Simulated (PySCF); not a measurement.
C3H6O, SMILES CC(C)=O. Atoms are numbered in the order given.

```xyz
10

C     -1.2835     0.0000     0.6109
C      0.0000     0.0000    -0.1856
C      1.2835     0.0000     0.6109
O      0.0000     0.0000    -1.3925
H     -1.3288     0.8843     1.2664
H     -1.3288    -0.8843     1.2664
H     -2.1427     0.0000    -0.0711
H      2.1427     0.0000    -0.0711
H      1.3288     0.8843     1.2664
H      1.3288    -0.8843     1.2664
```
Charge 0, spin multiplicity 1.

Geometry: PBE0-D3(BJ)/def2-SVP.

Two levels are set side by side: PBE/pcSseg-1 (PySCF) and PBE0/pcSseg-1 (PySCF). GIAO shifts against H2O (¹⁷O), TMS (¹H), TMS (¹³C) at the same level; non-relativistic, no solvent, atoms listed together averaged. Differences are taken from unrounded values.

| quantity | PBE |
|---|---|
| δ(¹³C) of C1, C3 (ppm) | 33.1 |
| δ(¹³C) of C2 (ppm) | 205.8 |
| δ(¹⁷O) of O4 (ppm) | 700.4 |

### Question
These are the PBE values. What does PBE0 give? (Estimate from the structure and the level; the computed values follow.)

### Answer

| quantity | PBE0 | PBE minus PBE0 |
|---|---|---|
| δ(¹³C) of C1, C3 (ppm) | 33.1 | 0.0 |
| δ(¹³C) of C2 (ppm) | 208.1 | -2.2 |
| δ(¹⁷O) of O4 (ppm) | 706.5 | -6.1 |

On these quantities the two levels nearly agree.

Rough cost on one machine, each run with all the roots and properties that it gave: PBE0 against PBE within a factor of 2.
